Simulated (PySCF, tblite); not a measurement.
# ClHSSi: diradical character, part 2 of 3

tblite 0.8.0 and PySCF 2.14.0. Atoms count from 0. The steps go on from the part before.

### Step 10. Diradical character: CASSCF and SC-NEVPT2/def2-TZVP (2,2), geometry of multiplicity 3

The job: settings as JSON, then the geometry in Å.

```
{"job": {"kind": "cas", "basis": "def2-TZVP", "active": "magnetic", "max": 8, "thr": 0.02}, "charge": 0, "high_spin_multiplicity": 3}
Si     0.643269     0.720500     0.312063
Cl     2.288359    -0.181644    -0.578173
S     -1.135238    -0.372893     0.698912
H     -1.775923    -0.156417    -0.478511
```

With the program's defaults for keys left out, this is: CASSCF and SC-NEVPT2/def2-TZVP spin states, gas phase.

Output:

```text
start orbitals: natural orbitals of the high-spin HF determinant (converged)
active space: 2 electrons in 2 orbitals, 23 closed; orbitals optimised for multiplicities 3 1
macro   0  E = -1146.5902038479  dE =  0.000e+00  |g| = 1.372e-01
macro   1  E = -1146.5933321547  dE = -3.128e-03  |g| = 4.149e-02
macro   2  E = -1146.5939990222  dE = -6.669e-04  |g| = 2.087e-02
macro   3  E = -1146.5940873136  dE = -8.829e-05  |g| = 7.975e-03
macro   4  E = -1146.5941053107  dE = -1.800e-05  |g| = 2.871e-03
macro   5  E = -1146.5941068444  dE = -1.534e-06  |g| = 1.069e-03
macro   6  E = -1146.5941070398  dE = -1.955e-07  |g| = 3.760e-04
macro   7  E = -1146.5941070618  dE = -2.191e-08  |g| = 1.334e-04
CASSCF converged, mean energy = -1146.5941070618
2S+1 = 3  root 0  E(CAS) = -1146.57537569  E(NEVPT2) = -1147.00389128  occupations 1.000 1.000
2S+1 = 1  root 0  E(CAS) = -1146.61283844  E(NEVPT2) = -1147.05023611  occupations 1.862 0.138
2S+1 = 1  root 1  E(CAS) = -1146.43907181  E(NEVPT2) = -1146.94846053  occupations 1.020 0.980
2S+1 = 1  root 2  E(CAS) = -1146.34419954  E(NEVPT2) = -1146.84561711  occupations 1.862 0.138
D(spin-spin) = -0.2376 cm-1, E/D = 0.116
D(spin-orbit) = -0.0414 cm-1, D(total) = -0.2169 cm-1, E/D = 0.074
```

Run time: 6.3 s. Hardware: 1 thread of Arm Neoverse N1, shared host; peak memory 0.42 GiB.

Key values:

```tsv
quantity	value
low less high spin (NEVPT2)	-29.1 kcal/mol
diradical index y0	0.14
zero-field D	-0.217 cm⁻¹
```

### Step 11. Diradical character: HF/def2-TZVP, X2C, geometry of multiplicity 3

The job: settings as JSON, then the geometry in Å.

```
{"job": {"kind": "bs", "xc": "HF", "basis": "def2-TZVP", "rks": true, "grid": 1, "x2c": true}, "charge": 0, "high_spin_multiplicity": 3}
Si     0.643269     0.720500     0.312063
Cl     2.288359    -0.181644    -0.578173
S     -1.135238    -0.372893     0.698912
H     -1.775923    -0.156417    -0.478511
```

With the program's defaults for keys left out, this is: HF/def2-TZVP high-spin, broken-symmetry and restricted single points, scalar X2C, gas phase.

Output:

```text
high-spin state, multiplicity 3
final grid: 21520 points
cycle   1  E = -1149.2696733181  dE =  1.555e-01  |g| = 2.481e-01  |ddm| = 1.464e+00
cycle   2  E = -1149.3221473197  dE = -5.247e-02  |g| = 1.244e-01  |ddm| = 5.043e-01
cycle   3  E = -1149.3337944479  dE = -1.165e-02  |g| = 4.298e-02  |ddm| = 1.453e-01
cycle   4  E = -1149.3375567935  dE = -3.762e-03  |g| = 1.591e-02  |ddm| = 1.291e-01
cycle   5  E = -1149.3382596885  dE = -7.029e-04  |g| = 8.035e-03  |ddm| = 5.029e-02
cycle   6  E = -1149.3384684669  dE = -2.088e-04  |g| = 4.443e-03  |ddm| = 2.469e-02
cycle   7  E = -1149.3385530169  dE = -8.455e-05  |g| = 1.873e-03  |ddm| = 2.002e-02
cycle   8  E = -1149.3385656999  dE = -1.268e-05  |g| = 8.766e-04  |ddm| = 7.481e-03
cycle   9  E = -1149.3385685167  dE = -2.817e-06  |g| = 3.317e-04  |ddm| = 3.593e-03
cycle  10  E = -1149.3385689080  dE = -3.912e-07  |g| = 1.110e-04  |ddm| = 1.330e-03
cycle  11  E = -1149.3385689446  dE = -3.662e-08  |g| = 4.971e-05  |ddm| = 3.672e-04
cycle  12  E = -1149.3385689513  dE = -6.702e-09  |g| = 2.253e-05  |ddm| = 1.452e-04
converged SCF energy = -1149.3385689513

broken-symmetry state, M_S = 0, start: spins of the second site flipped
final grid: 21520 points
cycle   1  E = -1149.3454645611  dE = -2.885e-02  |g| = 5.487e-02  |ddm| = 2.736e-01
cycle   2  E = -1149.3544305749  dE = -8.966e-03  |g| = 3.205e-02  |ddm| = 1.459e-01
cycle   3  E = -1149.3596627720  dE = -5.232e-03  |g| = 1.536e-02  |ddm| = 1.615e-01
cycle   4  E = -1149.3606659453  dE = -1.003e-03  |g| = 9.609e-03  |ddm| = 6.199e-02
cycle   5  E = -1149.3612334904  dE = -5.675e-04  |g| = 3.700e-03  |ddm| = 6.856e-02
cycle   6  E = -1149.3613105773  dE = -7.709e-05  |g| = 1.516e-03  |ddm| = 2.729e-02
cycle   7  E = -1149.3613207090  dE = -1.013e-05  |g| = 6.316e-04  |ddm| = 9.639e-03
cycle   8  E = -1149.3613224508  dE = -1.742e-06  |g| = 2.584e-04  |ddm| = 4.453e-03
cycle   9  E = -1149.3613226162  dE = -1.654e-07  |g| = 1.439e-04  |ddm| = 6.084e-04
cycle  10  E = -1149.3613226964  dE = -8.011e-08  |g| = 6.630e-05  |ddm| = 5.728e-04
cycle  11  E = -1149.3613227144  dE = -1.808e-08  |g| = 3.068e-05  |ddm| = 2.919e-04
cycle  12  E = -1149.3613227183  dE = -3.900e-09  |g| = 1.616e-05  |ddm| = 1.247e-04
converged SCF energy = -1149.3613227183

<S^2> high spin = 2.0119, broken symmetry = 0.5127
E(HS) - E(BS) = 4993.87 cm-1
J_noodleman = -4993.87 cm-1
J_unprojected = -2496.94 cm-1
J_yamaguchi = -3330.89 cm-1

restricted closed-shell singlet
final grid: 21520 points
cycle   1  E = -1149.3534760722  dE = -9.103e-03  |g| = 4.014e-02  |ddm| = 4.032e-01
cycle   2  E = -1149.3543194330  dE = -8.434e-04  |g| = 1.517e-02  |ddm| = 9.090e-02
cycle   3  E = -1149.3544804314  dE = -1.610e-04  |g| = 7.098e-03  |ddm| = 2.938e-02
cycle   4  E = -1149.3545289782  dE = -4.855e-05  |g| = 1.815e-03  |ddm| = 1.904e-02
cycle   5  E = -1149.3545324638  dE = -3.486e-06  |g| = 7.707e-04  |ddm| = 4.294e-03
cycle   6  E = -1149.3545331410  dE = -6.772e-07  |g| = 2.704e-04  |ddm| = 2.203e-03
cycle   7  E = -1149.3545332785  dE = -1.375e-07  |g| = 1.283e-04  |ddm| = 1.041e-03
cycle   8  E = -1149.3545333198  dE = -4.134e-08  |g| = 5.727e-05  |ddm| = 6.455e-04
cycle   9  E = -1149.3545333282  dE = -8.394e-09  |g| = 1.748e-05  |ddm| = 3.488e-04
converged SCF energy = -1149.3545333282
```

It took 6.8 s on 1 thread of Arm Neoverse N1, shared host; peak memory 0.42 GiB.

In short:

```tsv
quantity	value
J (Yamaguchi)	-3331 cm⁻¹
low less high spin, projected	-19.2 kcal/mol
closed shell less high spin (no spin gap: the broken-symmetry state lies far lower)	-10.0 kcal/mol
```

### Step 12. Diradical character: CASSCF and SC-NEVPT2/def2-TZVP (2,2), other SCF options, geometry of multiplicity 3

The job: settings as JSON, then the geometry in Å.

```
{"job": {"kind": "cas", "basis": "def2-TZVP", "active": "natural", "max": 8, "scf": {"max_cycle": 87}, "max_cycle": 30}, "charge": 0, "high_spin_multiplicity": 3}
Si     0.643269     0.720500     0.312063
Cl     1.136796     0.449857     0.044992
S     -1.135238    -0.372893     0.698912
H     -1.775923    -0.156417    -0.478511
```

Level: CASSCF and SC-NEVPT2/def2-TZVP spin states, gas phase.

Output:

```text
start orbitals: natural orbitals of the high-spin HF determinant (converged)
active space: 2 electrons in 2 orbitals, 23 closed; orbitals optimised for multiplicities 3 1
macro   0  E = -1134.0306467070  dE =  0.000e+00  |g| = 5.555e-02
macro   1  E = -1134.0317022470  dE = -1.056e-03  |g| = 2.429e-02
macro   2  E = -1134.0321324260  dE = -4.302e-04  |g| = 1.512e-02
macro   3  E = -1134.0322076881  dE = -7.526e-05  |g| = 9.151e-03
macro   4  E = -1134.0322473412  dE = -3.965e-05  |g| = 4.244e-03
macro   5  E = -1134.0322584123  dE = -1.107e-05  |g| = 3.610e-03
macro   6  E = -1134.0322738233  dE = -1.541e-05  |g| = 4.043e-03
macro   7  E = -1134.0322919144  dE = -1.809e-05  |g| = 5.178e-03
macro   8  E = -1134.0323230645  dE = -3.115e-05  |g| = 6.652e-03
macro   9  E = -1134.0323681669  dE = -4.510e-05  |g| = 7.915e-03
macro  10  E = -1134.0324244774  dE = -5.631e-05  |g| = 8.144e-03
macro  11  E = -1134.0324741290  dE = -4.965e-05  |g| = 6.665e-03
macro  12  E = -1134.0325040684  dE = -2.994e-05  |g| = 4.261e-03
macro  13  E = -1134.0325157828  dE = -1.171e-05  |g| = 2.703e-03
macro  14  E = -1134.0325196865  dE = -3.904e-06  |g| = 1.420e-03
macro  15  E = -1134.0325204114  dE = -7.250e-07  |g| = 7.879e-04
macro  16  E = -1134.0325208796  dE = -4.682e-07  |g| = 3.374e-04
macro  17  E = -1134.0325209217  dE = -4.216e-08  |g| = 2.111e-04
CASSCF converged, mean energy = -1134.0325209217
2S+1 = 3  root 0  E(CAS) = -1134.03882157  E(NEVPT2) = -1134.48244026  occupations 1.000 1.000
2S+1 = 1  root 0  E(CAS) = -1134.02622027  E(NEVPT2) = -1134.47308624  occupations 1.288 0.712
2S+1 = 1  root 1  E(CAS) = -1133.93166395  E(NEVPT2) = -1134.44919706  occupations 1.948 0.052
2S+1 = 1  root 2  E(CAS) = -1133.87119997  E(NEVPT2) = -1134.39387644  occupations 1.962 0.038
D(spin-spin) = -0.2097 cm-1, E/D = 0.127
D(spin-orbit) = 0.0297 cm-1, D(total) = -0.2224 cm-1, E/D = 0.056
```

Run time: 8.6 s. Hardware: 1 thread of Arm Neoverse N1, shared host; peak memory 0.42 GiB.

Diagnosis: the input is at fault (atoms too close), so its values are no properties of the molecule.

### Step 13. Diradical character: CASSCF and SC-NEVPT2/def2-TZVP (2,2), geometry of multiplicity 1

The job: settings as JSON, then the geometry in Å.

```
{"job": {"kind": "cas", "basis": "def2-TZVP", "active": "magnetic"}, "charge": 0, "high_spin_multiplicity": 3}
Si     0.777387     0.668631     0.853317
Cl     1.658794    -0.180703    -0.861061
S     -1.277781     0.092828     0.566334
H     -1.137932    -0.571210    -0.604299
```

Method: CASSCF and SC-NEVPT2/def2-TZVP spin states, gas phase.

Output:

```text
start orbitals: natural orbitals of the high-spin HF determinant (converged)
active space: 2 electrons in 2 orbitals, 23 closed; orbitals optimised for multiplicities 3 1
macro   0  E = -1146.5952687181  dE =  0.000e+00  |g| = 1.302e-01
macro   1  E = -1146.5980601594  dE = -2.791e-03  |g| = 3.863e-02
macro   2  E = -1146.5985760450  dE = -5.159e-04  |g| = 1.737e-02
macro   3  E = -1146.5986290244  dE = -5.298e-05  |g| = 6.573e-03
macro   4  E = -1146.5986403113  dE = -1.129e-05  |g| = 2.153e-03
macro   5  E = -1146.5986411740  dE = -8.628e-07  |g| = 7.877e-04
macro   6  E = -1146.5986412928  dE = -1.188e-07  |g| = 2.454e-04
macro   7  E = -1146.5986413061  dE = -1.337e-08  |g| = 1.104e-04
CASSCF converged, mean energy = -1146.5986413061
2S+1 = 3  root 0  E(CAS) = -1146.55814740  E(NEVPT2) = -1146.98522908  occupations 1.000 1.000
2S+1 = 1  root 0  E(CAS) = -1146.63913521  E(NEVPT2) = -1147.07719275  occupations 1.919 0.081
2S+1 = 1  root 1  E(CAS) = -1146.41750502  E(NEVPT2) = -1146.92031713  occupations 1.001 0.999
2S+1 = 1  root 2  E(CAS) = -1146.28293833  E(NEVPT2) = -1146.78218750  occupations 1.919 0.081
D(spin-spin) = -0.2692 cm-1, E/D = 0.104
D(spin-orbit) = 0.0134 cm-1, D(total) = -0.2759 cm-1, E/D = 0.126
```

Run time: 6.7 s. Hardware: 1 thread of Arm Neoverse N1, shared host; peak memory 0.42 GiB.

In short:

```tsv
quantity	value
low less high spin (NEVPT2)	-57.7 kcal/mol
diradical index y0	0.08
zero-field D	-0.276 cm⁻¹
```

### Step 14. Diradical character: CASSCF and SC-NEVPT2/def2-TZVP (2,2), geometry of multiplicity 1

The job: settings as JSON, then the geometry in Å.

```
{"job": {"kind": "cas", "basis": "def2-TZVP", "active": "natural", "max": 4, "thr": 0.006, "orbitals": "high"}, "charge": 0, "high_spin_multiplicity": 3}
Si     0.777387     0.668631     0.853317
Cl     1.658794    -0.180703    -0.861061
S     -1.277781     0.092828     0.566334
H     -1.137932    -0.571210    -0.604299
```

Method: CASSCF and SC-NEVPT2/def2-TZVP spin states, gas phase.

Output:

```text
start orbitals: natural orbitals of the high-spin HF determinant (converged)
active space: 2 electrons in 2 orbitals, 23 closed; orbitals optimised for multiplicities 3
macro   0  E = -1146.5611889306  dE =  0.000e+00  |g| = 1.428e-02
macro   1  E = -1146.5612860621  dE = -9.713e-05  |g| = 6.828e-03
macro   2  E = -1146.5613188804  dE = -3.282e-05  |g| = 3.563e-03
macro   3  E = -1146.5613224641  dE = -3.584e-06  |g| = 1.697e-03
macro   4  E = -1146.5613234272  dE = -9.631e-07  |g| = 6.186e-04
macro   5  E = -1146.5613235259  dE = -9.869e-08  |g| = 2.732e-04
CASSCF converged, mean energy = -1146.5613235259
2S+1 = 3  root 0  E(CAS) = -1146.56132353  E(NEVPT2) = -1146.98676447  occupations 1.000 1.000
2S+1 = 1  root 0  E(CAS) = -1146.62836756  E(NEVPT2) = -1147.07231411  occupations 1.921 0.079
2S+1 = 1  root 1  E(CAS) = -1146.43274481  E(NEVPT2) = -1146.92468878  occupations 1.001 0.999
2S+1 = 1  root 2  E(CAS) = -1146.29735215  E(NEVPT2) = -1146.78735635  occupations 1.921 0.079
D(spin-spin) = -0.2527 cm-1, E/D = 0.151
D(spin-orbit) = -0.0091 cm-1, D(total) = -0.2481 cm-1, E/D = 0.135
```

Wall time 3.7 s (1 thread of Arm Neoverse N1, shared host); peak memory 0.42 GiB.

J and the spin gap of this run are not to be taken as properties: the orbitals were optimised for multiplicity 3 alone, so the other state lies too high.

### Step 15. Diradical character: HF/def2-TZVP, geometry of multiplicity 1

The job: settings as JSON, then the geometry in Å.

```
{"job": {"kind": "bs", "xc": "HF", "basis": "def2-TZVP", "rks": true, "grid": 1}, "charge": 0, "high_spin_multiplicity": 3}
Si     0.777387     0.668631     0.853317
Cl     1.658794    -0.180703    -0.861061
S     -1.277781     0.092828     0.566334
H     -1.137932    -0.571210    -0.604299
```

Level: HF/def2-TZVP high-spin, broken-symmetry and restricted single points, gas phase.

Output:

```text
high-spin state, multiplicity 3
final grid: 40792 points
cycle   1  E = -1146.4895783613  dE =  1.498e-01  |g| = 2.555e-01  |ddm| = 1.420e+00
cycle   2  E = -1146.5463672887  dE = -5.679e-02  |g| = 1.271e-01  |ddm| = 4.940e-01
cycle   3  E = -1146.5585825962  dE = -1.222e-02  |g| = 4.450e-02  |ddm| = 1.473e-01
cycle   4  E = -1146.5626094252  dE = -4.027e-03  |g| = 1.693e-02  |ddm| = 1.204e-01
cycle   5  E = -1146.5634597699  dE = -8.503e-04  |g| = 7.896e-03  |ddm| = 5.616e-02
cycle   6  E = -1146.5636631804  dE = -2.034e-04  |g| = 4.454e-03  |ddm| = 2.415e-02
cycle   7  E = -1146.5637457948  dE = -8.261e-05  |g| = 1.925e-03  |ddm| = 1.989e-02
cycle   8  E = -1146.5637591036  dE = -1.331e-05  |g| = 8.288e-04  |ddm| = 8.499e-03
cycle   9  E = -1146.5637612347  dE = -2.131e-06  |g| = 3.570e-04  |ddm| = 2.998e-03
cycle  10  E = -1146.5637616390  dE = -4.043e-07  |g| = 1.544e-04  |ddm| = 1.194e-03
cycle  11  E = -1146.5637617129  dE = -7.395e-08  |g| = 7.185e-05  |ddm| = 5.095e-04
cycle  12  E = -1146.5637617294  dE = -1.643e-08  |g| = 3.363e-05  |ddm| = 2.258e-04
cycle  13  E = -1146.5637617330  dE = -3.659e-09  |g| = 1.358e-05  |ddm| = 1.128e-04
converged SCF energy = -1146.5637617330

broken-symmetry state, M_S = 0, start: spins of the second site flipped
final grid: 21520 points
cycle   1  E = -1146.5953109992  dE = -5.079e-02  |g| = 7.094e-02  |ddm| = 3.327e-01
cycle   2  E = -1146.6111001981  dE = -1.579e-02  |g| = 4.434e-02  |ddm| = 1.734e-01
cycle   3  E = -1146.6219073764  dE = -1.081e-02  |g| = 2.280e-02  |ddm| = 2.163e-01
cycle   4  E = -1146.6248415795  dE = -2.934e-03  |g| = 1.372e-02  |ddm| = 1.124e-01
cycle   5  E = -1146.6264144841  dE = -1.573e-03  |g| = 7.060e-03  |ddm| = 1.139e-01
cycle   6  E = -1146.6269075894  dE = -4.931e-04  |g| = 3.812e-03  |ddm| = 6.993e-02
cycle   7  E = -1146.6271088846  dE = -2.013e-04  |g| = 2.090e-03  |ddm| = 5.187e-02
cycle   8  E = -1146.6272053218  dE = -9.644e-05  |g| = 1.079e-03  |ddm| = 4.577e-02
cycle   9  E = -1146.6272392482  dE = -3.393e-05  |g| = 6.329e-04  |ddm| = 2.983e-02
cycle  10  E = -1146.6272524221  dE = -1.317e-05  |g| = 4.302e-04  |ddm| = 1.920e-02
cycle  11  E = -1146.6272608469  dE = -8.425e-06  |g| = 2.603e-04  |ddm| = 1.996e-02
cycle  12  E = -1146.6272647453  dE = -3.898e-06  |g| = 1.441e-04  |ddm| = 1.664e-02
cycle  13  E = -1146.6272661094  dE = -1.364e-06  |g| = 7.275e-05  |ddm| = 1.090e-02
cycle  14  E = -1146.6272665899  dE = -4.805e-07  |g| = 3.983e-05  |ddm| = 7.089e-03
cycle  15  E = -1146.6272667910  dE = -2.010e-07  |g| = 1.874e-05  |ddm| = 6.141e-03
cycle  16  E = -1146.6272668212  dE = -3.019e-08  |g| = 1.099e-05  |ddm| = 2.234e-03
cycle  17  E = -1146.6272668303  dE = -9.143e-09  |g| = 4.186e-06  |ddm| = 1.771e-03
converged SCF energy = -1146.6272668303

<S^2> high spin = 2.0083, broken symmetry = 0.0165
E(HS) - E(BS) = 13937.76 cm-1
J_noodleman = -13937.76 cm-1
J_unprojected = -6968.88 cm-1
J_yamaguchi = -6997.45 cm-1

restricted closed-shell singlet
final grid: 21520 points
cycle   1  E = -1146.6259325277  dE = -9.108e-03  |g| = 3.776e-02  |ddm| = 3.138e-01
cycle   2  E = -1146.6269615245  dE = -1.029e-03  |g| = 1.567e-02  |ddm| = 7.362e-02
cycle   3  E = -1146.6272063524  dE = -2.448e-04  |g| = 6.762e-03  |ddm| = 3.236e-02
cycle   4  E = -1146.6272568151  dE = -5.046e-05  |g| = 1.913e-03  |ddm| = 1.516e-02
cycle   5  E = -1146.6272613269  dE = -4.512e-06  |g| = 5.284e-04  |ddm| = 4.837e-03
cycle   6  E = -1146.6272616345  dE = -3.077e-07  |g| = 1.845e-04  |ddm| = 1.319e-03
cycle   7  E = -1146.6272616789  dE = -4.440e-08  |g| = 6.847e-05  |ddm| = 5.116e-04
cycle   8  E = -1146.6272616840  dE = -5.032e-09  |g| = 2.008e-05  |ddm| = 1.828e-04
converged SCF energy = -1146.6272616840
```

It took 4.6 s on 1 thread of Arm Neoverse N1, shared host; peak memory 0.42 GiB.

The broken-symmetry state collapsed to a closed shell, so its J has no meaning.

Key values:

```tsv
quantity	value
closed shell less high spin	-39.8 kcal/mol
```

### Step 16. Diradical character: PBE/def2-TZVP, geometry of multiplicity 1

The job: settings as JSON, then the geometry in Å.

```
{"job": {"kind": "bs", "xc": "PBE", "basis": "def2-TZVP", "rks": true, "grid": 1}, "charge": 0, "high_spin_multiplicity": 3}
Si     0.777387     0.668631     0.853317
Cl     1.658794    -0.180703    -0.861061
S     -1.277781     0.092828     0.566334
H     -1.137932    -0.571210    -0.604299
```

Level: PBE/def2-TZVP high-spin, broken-symmetry and restricted single points, gas phase.

Output:

```text
high-spin state, multiplicity 3
final grid: 21520 points
cycle   1  E = -1147.9719652550  dE = -3.488e-02  |g| = 9.192e-02  |ddm| = 4.027e-01
cycle   2  E = -1147.9538838573  dE =  1.808e-02  |g| = 1.856e-01  |ddm| = 3.460e-01
cycle   3  E = -1147.9783195844  dE = -2.444e-02  |g| = 1.153e-02  |ddm| = 2.098e-01
cycle   4  E = -1147.9783810824  dE = -6.150e-05  |g| = 4.938e-03  |ddm| = 2.097e-02
cycle   5  E = -1147.9783906758  dE = -9.593e-06  |g| = 2.066e-03  |ddm| = 5.211e-03
cycle   6  E = -1147.9783936620  dE = -2.986e-06  |g| = 7.366e-04  |ddm| = 3.132e-03
cycle   7  E = -1147.9783939360  dE = -2.740e-07  |g| = 3.809e-04  |ddm| = 1.161e-03
cycle   8  E = -1147.9783940310  dE = -9.505e-08  |g| = 5.170e-05  |ddm| = 4.041e-04
cycle   9  E = -1147.9783940328  dE = -1.836e-09  |g| = 1.874e-05  |ddm| = 8.768e-05
converged SCF energy = -1147.9783940328

broken-symmetry state, M_S = 0, start: spins of the second site flipped
final grid: 21520 points
cycle   1  E = -1148.0586693958  dE = -9.043e-02  |g| = 6.862e-02  |ddm| = 9.345e-01
cycle   2  E = -1148.0638174282  dE = -5.148e-03  |g| = 4.351e-02  |ddm| = 1.938e-01
cycle   3  E = -1148.0652381475  dE = -1.421e-03  |g| = 2.639e-02  |ddm| = 8.009e-02
cycle   4  E = -1148.0659048680  dE = -6.667e-04  |g| = 1.236e-02  |ddm| = 4.752e-02
cycle   5  E = -1148.0662641589  dE = -3.593e-04  |g| = 7.764e-03  |ddm| = 5.344e-02
cycle   6  E = -1148.0663634653  dE = -9.931e-05  |g| = 2.802e-03  |ddm| = 2.513e-02
cycle   7  E = -1148.0663793082  dE = -1.584e-05  |g| = 1.421e-03  |ddm| = 1.379e-02
cycle   8  E = -1148.0663809416  dE = -1.633e-06  |g| = 6.598e-04  |ddm| = 3.096e-03
cycle   9  E = -1148.0663813395  dE = -3.979e-07  |g| = 1.166e-04  |ddm| = 1.585e-03
cycle  10  E = -1148.0663813459  dE = -6.380e-09  |g| = 5.872e-05  |ddm| = 1.347e-04
converged SCF energy = -1148.0663813459

<S^2> high spin = 2.0032, broken symmetry = 0.0000
E(HS) - E(BS) = 19310.98 cm-1
J_noodleman = -19310.98 cm-1
J_unprojected = -9655.49 cm-1
J_yamaguchi = -9640.12 cm-1

restricted closed-shell singlet
final grid: 21520 points
cycle   1  E = -1148.0630966294  dE = -4.164e-03  |g| = 1.043e-01  |ddm| = 4.318e-01
cycle   2  E = -1148.0574571551  dE =  5.639e-03  |g| = 1.718e-01  |ddm| = 2.409e-01
cycle   3  E = -1148.0659904718  dE = -8.533e-03  |g| = 3.117e-02  |ddm| = 1.692e-01
cycle   4  E = -1148.0663550717  dE = -3.646e-04  |g| = 8.556e-03  |ddm| = 5.158e-02
cycle   5  E = -1148.0663804520  dE = -2.538e-05  |g| = 1.671e-03  |ddm| = 9.085e-03
cycle   6  E = -1148.0663811150  dE = -6.630e-07  |g| = 8.666e-04  |ddm| = 2.370e-03
cycle   7  E = -1148.0663813438  dE = -2.288e-07  |g| = 1.153e-04  |ddm| = 8.582e-04
cycle   8  E = -1148.0663813479  dE = -4.147e-09  |g| = 3.589e-05  |ddm| = 1.442e-04
converged SCF energy = -1148.0663813479
```

Run time: 14 s. Hardware: 1 thread of Arm Neoverse N1, shared host; peak memory 0.42 GiB.

The broken-symmetry state collapsed to a closed shell, so its J has no meaning.

Key values:

```tsv
quantity	value
closed shell less high spin	-55.2 kcal/mol
```

(Part 2 of 3 ends here.)
